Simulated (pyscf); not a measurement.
Optimised with ωB97X-D3(BJ)/def2-SVP in PySCF.

`[F][C]([F])([F])[O][SiH3]` -> `[O]=[C]([F])[F]` + `[F][SiH3]`
Surface: singlet. Broken: C–F, O–Si. Formed: F–Si. Give ΔE‡ and ΔE from ωB97M-D3(BJ)/def2-TZVP, relative to the reactant's lowest minimum found.

ΔE‡ = 134.7 kJ/mol, ΔE = -2.3 kJ/mol. Zero-point energy shifts the barrier by -3.5 kJ/mol. It is an elimination, with an imaginary mode of 438i cm⁻¹. This is the saddle that the search found; another between the same sides may lie lower.
